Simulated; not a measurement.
Input file:

```yaml
crystal:
  periodic: [false, false, false]
  atoms:
    - {symbol: Al, position_ang: [0.000000, 0.000000, 0.000000]}
    - {symbol: As, position_ang: [0.000000, 0.000000, 2.421000]}
basis:
  gaussian: {orbitals: aug-cc-pVDZ}
magnetization: {spin_polarized: false, initial_magnetization: 2}
correlation: {active_space: {window: {electrons: 4, orbitals: 4}, states: [{multiplicity: 3, weights: [1, 1]}], root: 5}}
accuracy: high
scf: {lower_state_search: off}
```

```sh
$ dft run in.yaml --threads 1 --pin off --events-out ev --progress --plain --max-ram 2393MiB
```

(1) One thing in this input was set wrong on purpose, beside settings that are merely unusual. What is the gravest fault, and what does the program do?

Answers

(1) Root beyond the states. How the run ends: refused.
```
Error: the active space averages no state 5, counted from zero
```

The run behind this (2 atoms in its input) lasted 0.06 s of wall time on one thread of AMD EPYC. The host was shared with other jobs. The program was a development build.
